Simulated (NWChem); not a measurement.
Isomers of C4H8, each optimised at PBE0/def2-SVP with NWChem, gas phase unless a solvent is named. Flexible species stand in one conformer each, which need not be the lowest.  Relative energies count from the lowest isomer at each level and are electronic, without zero-point energy, on those geometries.

A: C=CCC
B: C1CCC1
C: C=C(C)C
D: CC1CC1

Question: Which isomer is lowest, and do the levels agree? Levels: PBE0/def2-SVP; PBE/def2-TZVP; B3LYP/def2-TZVP; M06-2X/def2-TZVP; CAM-B3LYP/def2-TZVP; PBE0/def2-TZVP; PW6B95/def2-TZVP.

Answer: All put C lowest.
```json
[
 {"quantity": "relative energy, PBE0/def2-SVP (kcal/mol)", "A": "3.9", "B": "4.0", "C": "0.0", "D": "3.8"},
 {"quantity": "relative energy, PBE/def2-TZVP (kcal/mol)", "A": "4.0", "B": "8.0", "C": "0.0", "D": "7.3"},
 {"quantity": "relative energy, B3LYP/def2-TZVP (kcal/mol)", "A": "3.5", "B": "11.7", "C": "0.0", "D": "10.7"},
 {"quantity": "relative energy, M06-2X/def2-TZVP (kcal/mol)", "A": "3.7", "B": "8.5", "C": "0.0", "D": "5.8"},
 {"quantity": "relative energy, CAM-B3LYP/def2-TZVP (kcal/mol)", "A": "3.6", "B": "9.5", "C": "0.0", "D": "8.8"},
 {"quantity": "relative energy, PBE0/def2-TZVP (kcal/mol)", "A": "3.9", "B": "6.0", "C": "0.0", "D": "5.7"},
 {"quantity": "relative energy, PW6B95/def2-TZVP (kcal/mol)", "A": "3.8", "B": "7.8", "C": "0.0", "D": "6.8"}
]
```
